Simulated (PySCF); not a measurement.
Ranking problems on computed properties.

Species are written as SMILES; each is one conformer at its optimised geometry, gas phase, non-relativistic unless stated; the electronic structure was computed with PySCF and density fitting.

The conformers computed, where there is a choice (atom-mapped SMILES and torsion angles):
- `[CH:1]#[C:2][CH2:3][CH2:4][CH2:5][CH3:6]`: C2–C3–C4–C5 -66°, C3–C4–C5–C6 178°
- `[CH2:1]=[C:2]([F:3])[Si@H:4]([CH3:5])[SiH3:6]`: C1–C2–Si4–C5 -4°
- `[CH2:1]=[CH:2][C:3](=[CH2:4])[CH2:5][CH3:6]`: C1–C2–C3–C4 -179°, C2–C3–C5–C6 79°
- `[CH2:1]=[CH:2]/[CH:3]=[CH:4]/[CH:5]=[CH2:6]`: C1–C2–C3–C4 180°, C3–C4–C5–C6 180°
- `[CH3:1][CH:2]=[C:3]=[CH:4][CH2:5][CH3:6]`: C3–C4–C5–C6 118°
- `[F:1][CH2:2][SiH:3]1[CH2:4][SiH2:5][CH2:6]1`: F1–C2–Si3–C4 -174°
- `[CH:1]#[C:2]/[CH:3]=[CH:4]\[CH2:5][CH3:6]`: C3–C4–C5–C6 122°

The conformers of `FC1C[SiH2][SiH2]C1` aren't listed.

(1) Rank by lowest triplet excitation (Tamm–Dancoff), lowest first (TDA PBE0/def2-SVPD at GFN2-xTB geometries).
A. `C=C/C=C/C=C`
B. `FC1C[SiH2][SiH2]C1`
C. `C=C(F)[Si@H](C)[SiH3]`
D. `C=CC(=C)CC`
E. `C(C(C)=C)#CC`
F. `C(CC)CC#C`
G. `CC=C=CCC`

(2) Rank by dipole moment, highest first (PBE0/def2-SVPD at GFN2-xTB geometries).
A. `C=C1CC[C@@H]1C`
B. `C=C/C=C/C=C`
C. `[Si@H]([SiH3])(C)C(=C)F`
D. `[SiH2]1C[SiH](C1)CF`
E. `C=CC(=C)CC`

(3) By how much do the two ends of that ranking differ?

(4) Rank by electronic spatial extent ⟨r²⟩ about the centre of nuclear charge, lowest first (PBE0/def2-SVPD at GFN2-xTB geometries).
A. `C#C/C=C\CC`
B. `C(C)CCC#C`
C. `C=CC(=C)CC`
D. `C=C1CC[C@@H]1C`

(5) Rank by HOMO energy, lowest first (PBE0/def2-SVPD at GFN2-xTB geometries).
A. `C=C(F)[Si@H](C)[SiH3]`
B. `C=C(C)C#CC`
C. `CC=C=CCC`
D. `C=CC(=C)CC`
E. `FC1C[SiH2][SiH2]C1`
F. `C(C)/C=C\C#C`

(6) By how much do the two ends of that ranking differ?

(7) Rank by HOMO–LUMO gap, highest first (PBE0/def2-SVPD at GFN2-xTB geometries).
A. `C#CCCCC`
B. `FC[SiH]1C[SiH2]C1`
C. `C=C/C=C/C=C`
D. `C=C(F)[Si@H](C)[SiH3]`
E. `FC1C[SiH2][SiH2]C1`
F. `C=C(C)C#CC`
G. `CC=C=CCC`

(8) By how much do the two ends of that ranking differ?

(9) Rank by smallest rotational constant, lowest first (GFN2-xTB).
A. `C#CCCCC`
B. `C#C/C=C\CC`
C. `C=CC(=C)CC`
D. `CC=C=CCC`
E. `C=C(C)C#CC`
F. `C=C(F)[Si@H](C)[SiH3]`
G. `C=C1CC[C@@H]1C`

Answers

(1) A (2.49 eV), D (3.18 eV), E (3.48 eV), C (4.19 eV), G (4.56 eV), F (5.46 eV), B (5.92 eV).

(2) C (2.05 D), D (1.68 D), A (0.51 D), E (0.27 D), B (0.00 D).

(3) By 2.05 D, between `C=C(F)[Si@H](C)[SiH3]` and `C=C/C=C/C=C`.

(4) D (593 bohr²), C (656 bohr²), A (731 bohr²), B (799 bohr²).

(5) E (-7.89 eV), A (-7.63 eV), C (-7.08 eV), F (-6.88 eV), D (-6.71 eV), B (-6.60 eV).

(6) By 1.29 eV, between `C=C(C)C#CC` and `FC1C[SiH2][SiH2]C1`.

(7) A (8.38 eV), E (7.89 eV), B (7.62 eV), G (7.49 eV), D (7.13 eV), F (6.18 eV), C (4.85 eV).

(8) By 3.53 eV, between `C#CCCCC` and `C=C/C=C/C=C`.

(9) F (1.106 GHz), D (1.338 GHz), E (1.517 GHz), A (1.573 GHz), B (1.709 GHz), C (2.081 GHz), G (2.372 GHz).

Run times: 10 timed runs behind this (TDDFT PBE0/def2-SVPD; inputs of 14 to 16 atoms) needed 18 to 79 s of wall time each (median 30 s), on one thread of various Arm Neoverse and Intel Xeon processors (where recorded). Some hosts were shared, so the times are rough.
